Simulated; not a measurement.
Input file:

```yaml
crystal:
  periodic: [false, false, false]
  atoms:
    - {symbol: Ge, position_ang: [0.080137, -0.002730, 1.202203]}
    - {symbol: Ge, position_ang: [-0.084129, 0.005644, -1.275250]}
    - {symbol: H, position_ang: [1.494105, -0.026793, 1.586274]}
    - {symbol: H, position_ang: [-0.551666, 1.161433, 1.890475]}
    - {symbol: H, position_ang: [-0.654748, -1.344653, 1.787593]}
basis:
  gaussian: {orbitals: cc-pVDZ}
magnetization: {spin_polarized: false, initial_magnetization: 1}
correlation: {method: sc_nevpt2, electrons: outside_noble_gas, active_space: {window: {electrons: 3, orbitals: 3}, states: [{multiplicity: 2, weights: [1, 1]}], root: 5}}
```

```sh
$ dft run in.yaml --threads 1 --pin off --events-out ev --progress --plain --max-ram 2393MiB
```

Q: One thing in this input was set wrong on purpose, beside settings that are merely unusual. What is the gravest fault, and what does the program do?

A: Root beyond the states. How the run ends: refused.
```
Error: the active space averages no state 5, counted from zero
```

Timing: the calculation behind this (5 atoms in its input) lasted 0.03 s of wall time on one thread of Arm Neoverse V1. The host was shared, so the time is rough. The program was a development build.
